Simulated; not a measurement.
For 1T (CdI2-type) ZrTe₂, rVV10 (PAW) gives:

| Item | Result |
|---|---|
| lattice constant a | 4.016 Å |
| c axis length | 6.737 Å |
| bulk modulus | 29.1 GPa |
| formation enthalpy | -0.841 eV/atom |

Task: What does r²SCAN+rVV10 (PAW) give for the same quantities?

Result: 
- lattice constant a: 3.991 Å (shrinks by 0.6 %)
- lattice parameter c: 6.718 Å (drops by 0.3 %)
- bulk modulus: 24.8 GPa (shrinks by 15 %)
- formation enthalpy: -1.061 eV/atom (moves by -0.220 eV/atom)

Changes are worked out from the printed values.

Unless a cell is named, each level is at its own relaxed cell (rVV10 31.35, r²SCAN+rVV10 30.89 Å³/atom).

Levels without +SOC leave out spin–orbit coupling, which shifts energies and cells of such heavy elements.

Caveats: the relaxation could not lower the start's symmetry, so the cell can be a saddle point above a distorted one (rVV10, r²SCAN+rVV10). The program's density-functional and Hartree–Fock values are scalar-relativistic unless marked +SOC, with PAW data made under PBE.
